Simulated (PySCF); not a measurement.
## Highest orbital energy against ionisation energy along group 16

Calculated with PySCF 2.14, no spin-orbit coupling. Each cell gives −ε(HOMO) / ΔSCF in eV; NIST values include spin-orbit coupling, (s) semi-empirical, (t) theoretical.

```csv
species,UHF,LDA,PBE,PBE0,r2SCAN,NIST (lowest levels)
"O (x2c-TZVPPall with one added diffuse shell each of s, p, d type, spin-free X2C)",14.172 / 12.015,7.423 / 13.973,7.573 / 14.039,9.458 / 13.829,7.887 / 13.689,13.618
"S (x2c-TZVPPall with one added diffuse shell each of s, p, d type, spin-free X2C)",10.300 / 9.222,6.155 / 10.558,6.141 / 10.422,7.402 / 10.393,6.404 / 10.368,10.360
"Se (x2c-TZVPPall with one added diffuse shell each of s, p, d type, spin-free X2C)",9.439 / 8.542,5.807 / 9.891,5.700 / 9.640,6.854 / 9.626,5.983 / 9.682,9.752
"Te (x2c-TZVPPall with one added diffuse shell each of s, p, d, f type, spin-free X2C)",8.506 / 7.761,5.430 / 9.042,5.289 / 8.756,6.308 / 8.755,5.537 / 8.791,9.010
"Po (x2c-TZVPPall with one added diffuse shell each of s, p, d, f type, spin-free X2C)",7.991 / 7.297,5.186 / 8.650,5.005 / 8.338,5.959 / 8.317,5.212 / 8.291,8.418
```

Problem. How far is −ε(HOMO) from ΔSCF on average for each method, and why?

Solution. UHF 1.11 eV; LDA -4.42 eV; PBE -4.30 eV; PBE0 -2.99 eV; r2SCAN -3.96 eV. Hartree-Fock orbital energies lack relaxation and so exceed the ΔSCF value; semilocal functionals have convex E(N) from self-interaction, so their HOMO lies far too high; exact exchange moves hybrids part of the way back.
